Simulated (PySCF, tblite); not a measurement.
# C3H5NO: changes of charge

Wanted: changes of charge for C3H5NO (`COCC#N`).

Programs: tblite 0.8.0 and PySCF 2.14.0, with routines of our own; each step states its level. All values are computed. Atoms count from 0.

## Step 1: The starting structure

10 atoms, charge 0, multiplicity 1; geometry from: start built from the parent or by distance geometry.

## Step 2: Optimising the geometry with GFN2-xTB

Job settings and geometry (Å):

```
{"job": {"kind": "relax", "xc": "GFN2-xTB", "basis": "xTB"}, "charge": 0, "multiplicity": 1}
C     -1.366200     0.172900     0.146400
O     -0.474500    -0.216500    -0.880000
C      0.841400    -0.578400    -0.323700
C      1.618700     0.623400     0.029600
N      2.249900     1.525300     0.382800
H     -2.353200     0.391000    -0.335600
H     -1.037400     1.093200     0.643200
H     -1.518000    -0.614800     0.885600
H      1.359600    -1.125300    -1.116800
H      0.697500    -1.261400     0.523300
```

The run is started by

```
$ OMP_NUM_THREADS=1 python redox_run.py task.json out
```

The driver reads the jobs from task.json and runs them one after another.

Output:

```text
step      E/eV     max force
  0    -432.50900    1.794
  1    -432.54594    4.293
  2    -432.58334    1.442
  3    -432.61672    0.598
  4    -432.62392    0.290
  5    -432.63239    0.303
  6    -432.63454    0.160
  7    -432.63609    0.105
  8    -432.63690    0.108
  9    -432.63742    0.070
 10    -432.63779    0.069
 11    -432.63809    0.062
 12    -432.63837    0.057
 13    -432.63872    0.053
 14    -432.63915    0.070
 15    -432.63960    0.083
 16    -432.64001    0.073
 17    -432.64040    0.060
 18    -432.64079    0.057
 19    -432.64111    0.049
 20    -432.64134    0.046
 21    -432.64152    0.054
 22    -432.64173    0.056
 23    -432.64198    0.050
 24    -432.64226    0.058
 25    -432.64256    0.060
 26    -432.64289    0.057
 27    -432.64324    0.059
 28    -432.64351    0.041
 29    -432.64367    0.031
 30    -432.64375    0.028
 31    -432.64383    0.027
 32    -432.64393    0.025
 33    -432.64403    0.029
 34    -432.64411    0.030
 35    -432.64418    0.028
 36    -432.64425    0.022
 37    -432.64431    0.020
 38    -432.64437    0.016
 39    -432.64440    0.014
 40    -432.64442    0.013
 41    -432.64443    0.011
 42    -432.64445    0.012
 43    -432.64446    0.014
 44    -432.64448    0.014
 45    -432.64451    0.018
 46    -432.64456    0.018
 47    -432.64460    0.017
 48    -432.64463    0.014
 49    -432.64464    0.012
 50    -432.64466    0.017
 51    -432.64469    0.022
 52    -432.64472    0.022
 53    -432.64475    0.017
 54    -432.64478    0.017
 55    -432.64483    0.019
 56    -432.64489    0.029
 57    -432.64496    0.027
 58    -432.64499    0.011
 59    -432.64499    0.004
```

Step by step: (not every step is listed)

| step | energy from step 0 (eV) | largest force (eV/Å) |
| --- | --- | --- |
| 0 | 0.0000 | 1.7940 |
| 1 | -0.0369 | 4.2933 |
| 2 | -0.0743 | 1.4419 |
| 3 | -0.1077 | 0.5978 |
| 4 | -0.1149 | 0.2902 |
| 5 | -0.1234 | 0.3034 |
| 6 | -0.1255 | 0.1603 |
| 7 | -0.1271 | 0.1046 |
| 8 | -0.1279 | 0.1084 |
| 12 | -0.1294 | 0.0575 |
| 16 | -0.1310 | 0.0730 |
| 20 | -0.1323 | 0.0457 |
| 24 | -0.1333 | 0.0576 |
| 28 | -0.1345 | 0.0410 |
| 32 | -0.1349 | 0.0255 |
| 36 | -0.1352 | 0.0219 |
| 40 | -0.1354 | 0.0135 |
| 44 | -0.1355 | 0.0136 |
| 48 | -0.1356 | 0.0142 |
| 52 | -0.1357 | 0.0222 |
| 54 | -0.1358 | 0.0168 |
| 55 | -0.1358 | 0.0193 |
| 56 | -0.1359 | 0.0289 |
| 57 | -0.1360 | 0.0270 |
| 58 | -0.1360 | 0.0112 |
| 59 | -0.1360 | 0.0044 |

Close pairs (by a distance rule), those that changed most:

```
 bond  before (Å)  after (Å)  change (Å)
O1–C2       1.474      1.407      -0.067
C0–H5       1.120      1.088      -0.032
C2–C3       1.474      1.454      -0.020
C3–N4       1.156      1.143      -0.014
C2–H9       1.098      1.104      +0.007
C0–H7       1.091      1.097      +0.006
C0–O1       1.414      1.409      -0.005
C2–H8       1.094      1.095      +0.001
```

The final coordinates are the input of the step that follows.

## Step 3: Infrared spectrum with GFN2-xTB

Job settings and geometry (Å):

```
{"job": {"kind": "ir", "xc": "GFN2-xTB", "basis": "xTB"}, "charge": 0, "multiplicity": 1}
C     -1.345107     0.204615     0.146395
O     -0.472032    -0.299590    -0.837612
C      0.814630    -0.600861    -0.354724
C      1.552176     0.571979     0.085848
N      2.104533     1.507076     0.440766
H     -2.297727     0.368124    -0.352348
H     -0.982312     1.151209     0.561909
H     -1.478566    -0.515766     0.963261
H      1.354336    -1.065039    -1.187224
H      0.767835    -1.312439     0.488673
```

Output:

```text
mode    cm-1     km/mol
  1     106.8     10.18
  2     164.8      5.42
  3     240.7     13.29
  4     362.9      6.84
  5     383.3      1.13
  6     597.9      9.00
  7     910.3     19.17
  8     943.1      5.98
  9     986.7     14.72
 10    1106.1     59.80
 11    1129.7     15.78
 12    1138.8      5.14
 13    1232.4     11.73
 14    1291.5      3.28
 15    1400.7      6.90
 16    1407.7      0.18
 17    1467.8      7.93
 18    1485.2      4.53
 19    2409.0    120.43
 20    2824.3     33.66
 21    2909.7     51.84
 22    2938.3     28.74
 23    2947.9     12.19
 24    3041.1     12.26
ZPE 199.936  H(298)-E 217.545  G(298)-E 124.324 kJ/mol  S 312.66 J/(mol K)
```

Which atoms move in the most intense modes:

```
cm⁻¹  km/mol                               atoms
 910    19.2           C2 46 %, C0 13 %, H8 10 %
 987    14.7  C2 28 %, H8 18 %, C0 14 %, O1 12 %
1106    59.8           O1 38 %, C0 22 %, C2 20 %
1130    15.8  H7 20 %, H5 17 %, H8 17 %, O1 16 %
2409   120.4                    C3 59 %, N4 40 %
2824    33.7                             H9 93 %
2910    51.8                             H7 82 %
2938    28.7                    H6 80 %, H7 10 %
```

## Step 4: Optimising the geometry at PBE0-D3(BJ)/def2-SVP

Settings changed since step 3:

```diff
@@ -1,2 +1,2 @@
-{"job": {"kind": "ir", "xc": "GFN2-xTB", "basis": "xTB"}, "charge": 0, "multiplicity": 1}
+{"job": {"xc": "PBE0", "basis": "def2-SVP", "d3": "d3bj", "grid": 1, "kind": "geom"}, "charge": 0, "multiplicity": 1}
 C     -1.345107     0.204615     0.146395
```

Output:

```text
step   0  E = -246.79173917  max force = 0.030253
step   1  E = -246.79305048  max force = 0.002806
step   2  E = -246.79306098  max force = 0.000788
step   3  E = -246.79306536  max force = 0.000387
optimisation converged
```

Run time: 9.6 s. Hardware: 1 thread of Arm Neoverse V2, shared host.

Step by step:

```csv
step,energy from step 0 (eV),largest force component (eV/Å)
0,0.0000,1.5557
1,-0.0357,0.1443
2,-0.0360,0.0405
3,-0.0361,0.0199
```

Close pairs (by a distance rule), those that changed most:

```csv
bond,before (Å),after (Å),change (Å)
C2–C3,1.454,1.476,+0.022
O1–C2,1.407,1.386,-0.021
C3–N4,1.143,1.157,+0.014
C0–H6,1.096,1.105,+0.010
C0–H5,1.088,1.097,+0.010
C0–H7,1.097,1.107,+0.010
C0–O1,1.409,1.402,-0.007
C2–H8,1.095,1.101,+0.005
```

The next job starts from the end point, and lists it.

```
                         at the end point                 value
  point group (found at 0.08 Å tolerance)                    C1
rotational constants (GHz, main isotopes)  12.166, 3.396, 2.869
                        dipole moment (D)                  3.09
```

## Step 5: Harmonic vibrations (C₃H₅NO): PBE0-D3(BJ)/def2-SVP

Job settings and geometry (Å):

```
{"job": {"xc": "PBE0", "basis": "def2-SVP", "d3": "d3bj", "grid": 2, "kind": "hessian"}, "charge": 0, "multiplicity": 1}
C     -1.340819     0.187785     0.181241
O     -0.485842    -0.274903    -0.829386
C      0.791951    -0.588757    -0.394352
C      1.561548     0.589066     0.051081
N      2.131855     1.529587     0.409566
H     -2.319782     0.370145    -0.280007
H     -0.977398     1.130999     0.628763
H     -1.459613    -0.561029     0.987563
H      1.328073    -1.052021    -1.236528
H      0.785384    -1.320007     0.439692
```

Output:

```text
coarse grid: 8512 points
cycle   1  E = -246.6758274553  dE =  5.533e-01  |g| = 6.081e-01  |ddm| = 3.338e+00
cycle   2  E = -246.4699045859  dE =  2.059e-01  |g| = 1.159e+00  |ddm| = 1.573e+00
cycle   3  E = -246.7477464400  dE = -2.778e-01  |g| = 1.738e-01  |ddm| = 1.020e+00
cycle   4  E = -246.7532522512  dE = -5.506e-03  |g| = 7.002e-02  |ddm| = 1.871e-01
cycle   5  E = -246.7542428406  dE = -9.906e-04  |g| = 8.315e-03  |ddm| = 6.350e-02
cycle   6  E = -246.7542589373  dE = -1.610e-05  |g| = 2.292e-03  |ddm| = 1.074e-02
cycle   7  E = -246.7542601113  dE = -1.174e-06  |g| = 5.065e-04  |ddm| = 2.837e-03
final grid: 82688 points
cycle   8  E = -246.7930654402  dE = -1.506e-05  |g| = 8.929e-03  |ddm| = 2.629e-02
cycle   9  E = -246.7930530597  dE =  1.238e-05  |g| = 1.226e-02  |ddm| = 1.632e-02
cycle  10  E = -246.7930813952  dE = -2.834e-05  |g| = 1.114e-03  |ddm| = 1.011e-02
cycle  11  E = -246.7930816729  dE = -2.778e-07  |g| = 3.030e-04  |ddm| = 1.347e-03
cycle  12  E = -246.7930816888  dE = -1.589e-08  |g| = 1.464e-04  |ddm| = 2.967e-04
cycle  13  E = -246.7930816933  dE = -4.495e-09  |g| = 2.247e-05  |ddm| = 1.177e-04
cycle  14  E = -246.7930816934  dE = -1.245e-10  |g| = 3.870e-06  |ddm| = 2.963e-05
cycle  15  E = -246.7930816935  dE = -4.547e-12  |g| = 9.079e-07  |ddm| = 4.869e-06
converged SCF energy = -246.7930816935

mode    cm-1
  1     118.2
  2     175.9
  3     255.4
  4     367.5
  5     390.6
  6     617.4
  7     921.8
  8     988.6
  9    1029.0
 10    1179.5
 11    1192.2
 12    1252.3
 13    1308.5
 14    1381.0
 15    1441.9
 16    1461.6
 17    1468.2
 18    1487.1
 19    2407.1
 20    3008.1
 21    3012.4
 22    3089.5
 23    3134.6
 24    3181.0
ZPE 208.566  H(298)-E 225.839  G(298)-E 133.251 kJ/mol  S 310.54 J/(mol K)
```

Run time: 96 s. Hardware: 1 thread of Arm Neoverse V2, shared host; peak memory 1.4 GiB.

Zero-point energy 208.57 kJ/mol (xTB gave 199.94).

## Step 6: Single point (C3H5NO): wB97X-D3(BJ)/ma-def2-TZVP

Geometry: PBE0-D3(BJ)/def2-SVP.

Settings changed since step 5:

```diff
@@ -1,2 +1,2 @@
-{"job": {"xc": "PBE0", "basis": "def2-SVP", "d3": "d3bj", "grid": 2, "kind": "hessian"}, "charge": 0, "multiplicity": 1}
+{"job": {"kind": "sp", "xc": "wB97X", "basis": "ma-def2-TZVP", "d3": "d3bj", "grid": 2}, "charge": 0, "multiplicity": 1}
 C     -1.340819     0.187785     0.181241
```

Output:

```text
coarse grid: 8512 points
cycle   1  E = -247.3382005756  dE =  6.974e-01  |g| = 7.260e-01  |ddm| = 2.294e+00
cycle   2  E = -247.2697534693  dE =  6.845e-02  |g| = 9.885e-01  |ddm| = 9.877e-01
cycle   3  E = -247.4512874578  dE = -1.815e-01  |g| = 8.994e-02  |ddm| = 5.083e-01
cycle   4  E = -247.4523159823  dE = -1.029e-03  |g| = 5.967e-02  |ddm| = 8.424e-02
cycle   5  E = -247.4529706729  dE = -6.547e-04  |g| = 9.233e-03  |ddm| = 4.530e-02
cycle   6  E = -247.4529908433  dE = -2.017e-05  |g| = 2.737e-03  |ddm| = 1.222e-02
cycle   7  E = -247.4529930193  dE = -2.176e-06  |g| = 5.570e-04  |ddm| = 4.464e-03
final grid: 82688 points
cycle   8  E = -247.4437311708  dE = -3.952e-05  |g| = 5.430e-03  |ddm| = 6.938e-02
cycle   9  E = -247.4437307937  dE =  3.770e-07  |g| = 5.739e-03  |ddm| = 8.146e-03
cycle  10  E = -247.4437358772  dE = -5.083e-06  |g| = 3.823e-04  |ddm| = 2.730e-03
cycle  11  E = -247.4437359017  dE = -2.451e-08  |g| = 2.577e-04  |ddm| = 6.243e-04
cycle  12  E = -247.4437359142  dE = -1.252e-08  |g| = 8.506e-05  |ddm| = 2.201e-04
cycle  13  E = -247.4437359158  dE = -1.639e-09  |g| = 2.167e-05  |ddm| = 6.993e-05
converged SCF energy = -247.4437359158
```

Wall time 7.8 s (1 thread of Arm Neoverse V2, shared host); peak memory 0.68 GiB.

## Step 7: Single point (C₃H₅NO+ (doublet)): wB97X-D3(BJ)/ma-def2-TZVP

Geometry: PBE0-D3(BJ)/def2-SVP, that of another charge or spin state.

Settings changed since step 6:

```diff
@@ -1,2 +1,2 @@
-{"job": {"kind": "sp", "xc": "wB97X", "basis": "ma-def2-TZVP", "d3": "d3bj", "grid": 2}, "charge": 0, "multiplicity": 1}
+{"job": {"kind": "sp", "xc": "wB97X", "basis": "ma-def2-TZVP", "d3": "d3bj", "grid": 2}, "charge": 1, "multiplicity": 2}
 C     -1.340819     0.187785     0.181241
```

Output:

```text
final grid: 82688 points
cycle   1  E = -246.9344082284  dE =  2.131e-02  |g| = 5.340e-01  |ddm| = 5.419e-01
cycle   2  E = -246.8712778069  dE =  6.313e-02  |g| = 6.719e-01  |ddm| = 5.512e-01
cycle   3  E = -247.0346694022  dE = -1.634e-01  |g| = 6.034e-02  |ddm| = 3.336e-01
cycle   4  E = -247.0360225772  dE = -1.353e-03  |g| = 3.805e-02  |ddm| = 5.336e-02
cycle   5  E = -247.0369441942  dE = -9.216e-04  |g| = 1.412e-02  |ddm| = 3.384e-02
cycle   6  E = -247.0371926204  dE = -2.484e-04  |g| = 6.504e-03  |ddm| = 1.875e-02
cycle   7  E = -247.0373525250  dE = -1.599e-04  |g| = 1.803e-03  |ddm| = 2.560e-02
cycle   8  E = -247.0373687888  dE = -1.626e-05  |g| = 1.047e-03  |ddm| = 6.901e-03
cycle   9  E = -247.0373740316  dE = -5.243e-06  |g| = 6.164e-04  |ddm| = 3.317e-03
cycle  10  E = -247.0373773849  dE = -3.353e-06  |g| = 3.788e-04  |ddm| = 3.241e-03
cycle  11  E = -247.0373786150  dE = -1.230e-06  |g| = 2.195e-04  |ddm| = 2.017e-03
cycle  12  E = -247.0373790912  dE = -4.762e-07  |g| = 1.518e-04  |ddm| = 1.367e-03
cycle  13  E = -247.0373792531  dE = -1.620e-07  |g| = 1.225e-04  |ddm| = 7.824e-04
cycle  14  E = -247.0373793343  dE = -8.121e-08  |g| = 8.718e-05  |ddm| = 4.983e-04
cycle  15  E = -247.0373793734  dE = -3.911e-08  |g| = 5.878e-05  |ddm| = 3.401e-04
cycle  16  E = -247.0373793977  dE = -2.427e-08  |g| = 3.066e-05  |ddm| = 3.734e-04
cycle  17  E = -247.0373794032  dE = -5.530e-09  |g| = 1.457e-05  |ddm| = 1.631e-04
converged SCF energy = -247.0373794032
```

It took 23 s on 1 thread of Arm Neoverse V2, shared host; peak memory 0.76 GiB.

## Step 8: Relaxing the molecule with GFN2-xTB

This step treats C3H5NO+ (doublet), labelled `COCC#[N+]` (the label fixes atoms and charge, not where charge and spin sit).

Job settings and geometry (Å):

```
{"job": {"kind": "relax", "xc": "GFN2-xTB", "basis": "xTB"}, "charge": 1, "multiplicity": 2}
C     -1.324600     0.181700     0.176000
O     -0.496600    -0.266200    -0.852400
C      0.809400    -0.596400    -0.391200
C      1.559100     0.603700     0.030500
N      2.128600     1.525700     0.420900
H     -2.330800     0.368400    -0.288800
H     -0.977000     1.136800     0.617800
H     -1.448200    -0.552000     0.992600
H      1.337100    -1.058900    -1.237800
H      0.776000    -1.322700     0.445000
```

Output:

```text
step      E/eV     max force
  0    -417.88045    2.214
  1    -417.87635    6.395
  2    -417.98278    1.183
  3    -418.00720    0.631
  4    -418.01519    0.284
  5    -418.02475    0.360
  6    -418.02881    0.261
  7    -418.03219    0.156
  8    -418.03394    0.154
  9    -418.03585    0.148
 10    -418.03828    0.194
 11    -418.04116    0.174
 12    -418.04332    0.107
 13    -418.04445    0.080
 14    -418.04517    0.086
 15    -418.04605    0.099
 16    -418.04689    0.080
 17    -418.04750    0.064
 18    -418.04802    0.071
 19    -418.04876    0.094
 20    -418.04996    0.125
 21    -418.05165    0.141
 22    -418.05353    0.124
 23    -418.05528    0.130
 24    -418.05705    0.129
 25    -418.05960    0.179
 26    -418.06310    0.218
 27    -418.06684    0.218
 28    -418.07077    0.220
 29    -418.07260    0.936
 30    -418.07914    0.217
 31    -418.08487    0.430
 32    -418.09227    0.595
 33    -418.09827    0.423
 34    -418.09398    0.543
 35    -418.10280    0.088
 36    -418.10359    0.065
 37    -418.10416    0.039
 38    -418.10427    0.050
 39    -418.10443    0.029
 40    -418.10450    0.023
 41    -418.10458    0.020
 42    -418.10461    0.021
 43    -418.10465    0.022
 44    -418.10472    0.022
 45    -418.10480    0.023
 46    -418.10488    0.025
 47    -418.10493    0.027
 48    -418.10498    0.027
 49    -418.10506    0.024
 50    -418.10516    0.026
 51    -418.10526    0.032
 52    -418.10535    0.038
 53    -418.10546    0.045
 54    -418.10566    0.056
 55    -418.10601    0.073
 56    -418.10649    0.088
 57    -418.10703    0.081
 58    -418.10755    0.059
 59    -418.10807    0.066
 60    -418.10869    0.055
 61    -418.10900    0.053
 62    -418.10893    0.081
 63    -418.10926    0.027
 64    -418.10929    0.021
 65    -418.10934    0.022
 66    -418.10936    0.023
 67    -418.10938    0.018
 68    -418.10938    0.013
 69    -418.10938    0.007
```

The steps of the relaxation: (not every step is listed) (the energy doesn't fall at every step)

| step | energy from step 0 (eV) | largest force (eV/Å) |
| --- | --- | --- |
| 0 | 0.0000 | 2.2135 |
| 1 | 0.0041 | 6.3945 |
| 2 | -0.1023 | 1.1830 |
| 3 | -0.1268 | 0.6305 |
| 4 | -0.1347 | 0.2839 |
| 5 | -0.1443 | 0.3605 |
| 6 | -0.1484 | 0.2611 |
| 7 | -0.1517 | 0.1565 |
| 8 | -0.1535 | 0.1536 |
| 13 | -0.1640 | 0.0799 |
| 18 | -0.1676 | 0.0712 |
| 23 | -0.1748 | 0.1304 |
| 28 | -0.1903 | 0.2198 |
| 33 | -0.2178 | 0.4226 |
| 38 | -0.2238 | 0.0497 |
| 43 | -0.2242 | 0.0224 |
| 48 | -0.2245 | 0.0266 |
| 53 | -0.2250 | 0.0455 |
| 58 | -0.2271 | 0.0594 |
| 63 | -0.2288 | 0.0266 |
| 64 | -0.2288 | 0.0208 |
| 65 | -0.2289 | 0.0219 |
| 66 | -0.2289 | 0.0233 |
| 67 | -0.2289 | 0.0182 |
| 68 | -0.2289 | 0.0132 |
| 69 | -0.2289 | 0.0066 |

Distances of close pairs at the start and the end, largest changes first:

```csv
bond,before (Å),after (Å),change (Å)
O1–C2,1.424,1.375,-0.049
C0–O1,1.394,1.373,-0.021
C3–N4,1.152,1.134,-0.018
C0–H5,1.124,1.107,-0.017
C0–H7,1.105,1.094,-0.011
C2–H8,1.100,1.106,+0.006
C2–H9,1.108,1.103,-0.005
C2–C3,1.477,1.472,-0.004
```

The final coordinates are the input of the step that follows.

[end of part 1 of 3]
